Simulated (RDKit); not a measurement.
**C4H7F (SMILES FC1CCC1) at 3 levels**

We compute a comparison of 3 runs (MMFF94, UFF, extended Hückel) of C4H7F. The job is set up through a Python script.

The calculation is run with RDKit 2026.09.1.

1 further run of the same task is left out (set aside as unsound or not needed).

### Step 1. Starting point

C4H7F has 12 atoms, charge 0, and is taken as a singlet. SMILES: `FC1CCC1`. The coordinates come from a PBE0-D4/def2-TZVP relaxation.

Bond lengths: F1–C2 1.376 Å, C2–C3 1.526 Å, C3–C4 1.544 Å, C2–C5 1.526 Å, C4–C5 1.544 Å, C2–H6 1.094 Å, C3–H7 1.090 Å, C3–H8 1.092 Å, C4–H9 1.091 Å, C4–H10 1.089 Å, C5–H11 1.092 Å, C5–H12 1.090 Å. Some angles: F1–C2–C3 117.2°, F1–C2–C5 117.2°, C3–C2–C5 89.6°, C2–C3–C4 87.1°, C3–C4–C5 88.3°, C2–C5–C4 87.1°, F1–C2–H6 107.5°, C3–C2–H6 112.4°, C5–C2–H6 112.4°, C2–C3–H7 118.6°.

### Step 2. The energy at MMFF94 (run 1)

mol.xyz reads:

```xyz
12

F     -1.651800    -1.071700    -1.066400
C     -0.945600    -0.403700    -0.092800
C      0.423700    -0.963000     0.283000
C      0.899000     0.500200     0.409500
C     -0.285300     0.913500    -0.490200
H     -1.604100    -0.295100     0.774500
H      0.497300    -1.624800     1.146000
H      0.873300    -1.445800    -0.587200
H      0.786200     0.877000     1.427400
H      1.903000     0.735000     0.058700
H     -0.005000     0.878900    -1.545100
H     -0.813400     1.844400    -0.283400
```

run.py reads:

```python
# MMFF94 energy with RDKit
import json
import numpy as np
from rdkit import Chem
from rdkit.Chem import AllChem
from rdkit.Chem import rdDetermineBonds

mol = Chem.MolFromXYZFile("mol.xyz")
rdDetermineBonds.DetermineBonds(mol, charge=0)
print("perceived SMILES:", Chem.MolToSmiles(Chem.RemoveHs(mol)))
symbols = [a.GetSymbol() for a in mol.GetAtoms()]
start = mol.GetConformer().GetPositions().copy()

props = AllChem.MMFFGetMoleculeProperties(mol, mmffVariant="MMFF94")
ff = AllChem.MMFFGetMoleculeForceField(mol, props)
e = ff.CalcEnergy()
g = np.array(ff.CalcGrad()).reshape(-1, 3)
print(f"MMFF94 energy {e:.5f} kcal/mol, gradient norm {np.linalg.norm(g):.4f} kcal/mol/angstrom")
print("atom  type  charge   gradient")
for i, a in enumerate(symbols):
    print(f"{a:<2}{i + 1:<3} {props.GetMMFFAtomType(i):4d} {props.GetMMFFPartialCharge(i):8.4f}  " + " ".join(f"{c:9.4f}" for c in g[i]))
names = ["Bond", "Angle", "StretchBend", "Oop", "Torsion", "VdW", "Ele"]
terms = []
for name in names:
    for other in names:
        getattr(props, f"SetMMFF{other}Term")(other == name)
    terms.append(AllChem.MMFFGetMoleculeForceField(mol, props).CalcEnergy())
    print(f"{name:<12} {terms[-1]:11.5f} kcal/mol")
json.dump(dict(symbols=symbols, start=start.tolist(), energy=e, gradient=g.tolist(), charges_other=[props.GetMMFFPartialCharge(i) for i in range(len(symbols))], atom_types=[str(props.GetMMFFAtomType(i)) for i in range(len(symbols))], energy_term_names=names, energy_terms=terms), open("results.json", "w"))
```

Started as:

```
$ python run.py
```

What it wrote:

```text
perceived SMILES: FC1CCC1
MMFF94 energy 11.70036 kcal/mol, gradient norm 61.1697 kcal/mol/angstrom
atom  type  charge   gradient
F 1     11  -0.2980   -15.8626   -9.6722   -8.9256
C 2     20   0.2980    39.6713   15.6222    1.5164
C 3     20   0.0000    -7.5846   -6.8967   19.2368
C 4     20   0.0000     7.9593   -2.6220  -13.6764
C 5     20   0.0000   -14.4754   11.2872   11.7572
H 6      5   0.0000    -2.8107   -3.4798   -5.8745
H 7      5   0.0000     1.1046   -3.2694   -2.6099
H 8      5   0.0000    -4.8097    7.3699   -1.0302
H 9      5   0.0000    -2.3220   -2.5873   -4.1503
H 10     5   0.0000    -1.1988    0.7931    3.0239
H 11     5   0.0000     0.7333   -7.2737    4.9744
H 12     5   0.0000    -0.4047    0.7288   -4.2418
Bond             0.50606 kcal/mol
Angle            3.59682 kcal/mol
StretchBend     -0.22380 kcal/mol
Oop              0.00000 kcal/mol
Torsion          5.42178 kcal/mol
VdW              2.39951 kcal/mol
Ele              0.00000 kcal/mol
```

Run time: 0.18 s. Hardware: 1 thread of Intel Xeon Platinum 8375C at 2.90GHz (Ice Lake), shared host.

### Step 3. A single-point energy at UFF (run 2)

mol.xyz is that of step 2.

job.py reads:

```python
# UFF energy with RDKit
import json
import numpy as np
from rdkit import Chem
from rdkit.Chem import AllChem
from rdkit.Chem import rdDetermineBonds

molecule = Chem.MolFromXYZFile("mol.xyz")
rdDetermineBonds.DetermineBonds(molecule, charge=0)
print("perceived SMILES:", Chem.MolToSmiles(Chem.RemoveHs(molecule)))
symbols = [a.GetSymbol() for a in molecule.GetAtoms()]
start = molecule.GetConformer().GetPositions().copy()

ff = AllChem.UFFGetMoleculeForceField(molecule)
e = ff.CalcEnergy()
g = np.array(ff.CalcGrad()).reshape(-1, 3)
print(f"UFF energy {e:.5f} kcal/mol, gradient norm {np.linalg.norm(g):.4f} kcal/mol/angstrom")
json.dump(dict(symbols=symbols, start=start.tolist(), energy=e, gradient=g.tolist()), open("results.json", "w"))
```

Started as:

```
$ python job.py
```

What it wrote:

```text
perceived SMILES: FC1CCC1
UFF energy 86.55892 kcal/mol, gradient norm 68.8354 kcal/mol/angstrom
```

Wall time 0.18 s (1 thread of Intel Xeon Platinum 8375C at 2.90GHz (Ice Lake), shared host).

### Step 4. Energy and one-electron properties at extended Hückel (run 3)

mol.xyz is that of step 3.

run.py reads:

```python
import json
import numpy as np
from rdkit import Chem
from rdkit.Chem import AllChem
from rdkit.Chem import rdDetermineBonds
from rdkit.Chem import rdEHTTools

mol = Chem.MolFromXYZFile("mol.xyz")
symbols = [a.GetSymbol() for a in mol.GetAtoms()]
start = mol.GetConformer().GetPositions().copy()

ok, res = rdEHTTools.RunMol(mol, keepOverlapAndHamiltonianMatrices=True)
if not ok:
    raise RuntimeError("the extended Hueckel run failed")
eps = np.array(res.GetOrbitalEnergies())
nel = res.numElectrons
homo = (nel + 1) // 2 - 1
print(f"{res.numOrbitals} orbitals, {nel} valence electrons, sum of one-electron energies {res.totalEnergy:.4f} eV")
for i in range(max(0, homo - 8), min(len(eps), homo + 4)):
    print(f"{i + 1:4d} {eps[i]:10.4f} eV", "(HOMO)" if i == homo else "(LUMO)" if i == homo + 1 else "")
q = np.array(res.GetAtomicCharges())
print("Mulliken charges:", " ".join(f"{a}{i + 1}={c:+.3f}" for i, (a, c) in enumerate(zip(symbols, q))))
op = res.GetReducedOverlapPopulationMatrix()
pairs = [(k, i, op[i * (i + 1) // 2 + k]) for i in range(len(symbols)) for k in range(i) if abs(op[i * (i + 1) // 2 + k]) > 0.1]
print("reduced overlap populations above 0.1")
for k, i, p in pairs:
    print(f"  {symbols[k]}{k + 1}-{symbols[i]}{i + 1} {p:7.3f}")
json.dump(dict(symbols=symbols, start=start.tolist(), energy=res.totalEnergy * 23.060548, homo=eps[homo], lumo=eps[homo + 1] if homo + 1 < len(eps) else None, orbital_energies=eps.round(4).tolist(), charges_mulliken=q.tolist(), bond_orders=[[k + 1, i + 1, round(p, 4)] for k, i, p in pairs], nel=nel), open("results.json", "w"))
```

Started as:

```
$ python run.py
```

What it wrote:

```text
27 orbitals, 30 valence electrons, sum of one-electron energies -582.2208 eV
   7   -18.2456 eV
   8   -17.6425 eV
   9   -16.3135 eV
  10   -15.5044 eV
  11   -15.3077 eV
  12   -14.3972 eV
  13   -13.8479 eV
  14   -13.2853 eV
  15   -13.0723 eV (HOMO)
  16    -0.0599 eV (LUMO)
  17     1.1986 eV
  18     2.4888 eV
Mulliken charges: F1=-0.598 C2=+0.640 C3=-0.057 C4=-0.016 C5=-0.057 H6=-0.005 H7=+0.013 H8=+0.019 H9=+0.016 H10=+0.012 H11=+0.019 H12=+0.013
reduced overlap populations above 0.1
  F1-C2   0.457
  C2-C3   0.734
  C2-C4  -0.106
  C3-C4   0.703
  C2-C5   0.734
  C3-C5  -0.120
  C4-C5   0.703
  C2-H6   0.805
  C3-H7   0.794
  C3-H8   0.796
  C4-H9   0.799
  C4-H10   0.796
  C5-H11   0.796
  C5-H12   0.794
```

Run time: 0.16 s. Hardware: 1 thread of Intel Xeon Platinum 8375C at 2.90GHz (Ice Lake), shared host.

Atomic charges (e):

| atom | Mulliken |
| --- | --- |
| F1 | -0.598 |
| C2 | +0.640 |
| C3 | -0.057 |
| C4 | -0.016 |
| C5 | -0.057 |
| H6 | -0.005 |
| H7 | +0.013 |
| H8 | +0.019 |
| H9 | +0.016 |
| H10 | +0.012 |
| H11 | +0.019 |
| H12 | +0.013 |

### Step 5. The series

```
run            level        task  energy (Eh)  largest force (eV/Å)  wall time
  1           MMFF94      energy     0.018646                 1.850     0.18 s
  2              UFF      energy     0.137940                 1.100     0.18 s
  3  extended Hückel  properties   -21.396218                     –     0.16 s
```

### Step 6. What came out

| quantity | value |
| --- | --- |
| run 3: sum of orbital energies | -21.39622 Eh |
| run 3: HOMO energy | -13.07 eV |
| run 3: LUMO energy | -0.06 eV |
| run 3: HOMO–LUMO gap | 13.01 eV |

**Reading.** Force-field and semi-empirical energies have zeros of their own, so their totals don't compare. All runs together took 0.52 s, the longest 0.18 s.
